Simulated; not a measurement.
Input for the program: R-PBE0/def2-TZVPPD on H2O (SMILES O) with ghost functions, monomers drawn apart or pushed together. Files ending in .json are basis or fitting sets from the Basis Set Exchange.

Input:
```yaml
crystal:
  periodic: [false, false, false]
  atoms:
    - {symbol: O, position_ang: [0.27470414, -0.11455422, 0.53960396]}
    - {symbol: H, position_ang: [-0.46269598, -0.44100008, 1.07826482]}
    - {symbol: H, position_ang: [-0.04261553, -0.11150345, -0.36776118]}
basis:
  gaussian:
    orbitals: def2-TZVPPD.json
    ghost_atoms:
      - {symbol: C, position_ang: [-0.27837945, -0.30801185, 3.40212361]}
      - {symbol: O, position_ang: [-1.15731467, -0.73210942, 2.69672898]}
      - {symbol: H, position_ang: [0.64181793, 0.12947026, 2.97955095]}
      - {symbol: H, position_ang: [-0.36088969, -0.34117296, 4.50320723]}
hamiltonian:
  xc: {name: PBE0}
scf: {lower_state_search: off}
```

Output:

```
WARN dft: RAYON_NUM_THREADS=2 ignored (pool sized by the plan → 2); use --threads N
Functional definition: PBE0
these checks for a lower state are left out or cut short: stability, starts, cluster_reference, orbital_swaps, neighbouring_geometries, increment
integrals: 0.06 GiB planned
744 factors; their error is unknown
mean field: 0.65 GiB planned
mean field evaluation 1: about -2074.4740 eV, gradient 5.0e1 eV
mean field evaluation 2: about -2067.1477 eV, gradient 8.1e1 eV
mean field evaluation 4: about -2078.4859 eV, gradient 2.7e-1 eV
mean field evaluation 8: about -2078.4924 eV, gradient 2.2e-3 eV
mean field -2078.49243948 eV, -76.3831882982 hartree, gradient 8.0e-6 eV, S^2 0.000000; 0 other end points of the search recorded, 0 dependent functions left out
reference -2078.49246823 eV, -76.3831893546 hartree; 5, 5 occupied and 180, 180 virtual orbitals, 744 factors
Total energy: -2078.49246823 eV, -76.3831893546 hartree
Checks for a lower state left out: stability, starts, cluster_reference, orbital_swaps, neighbouring_geometries, increment
```

The run converged.

Cost: roughly 2.5 core-seconds.
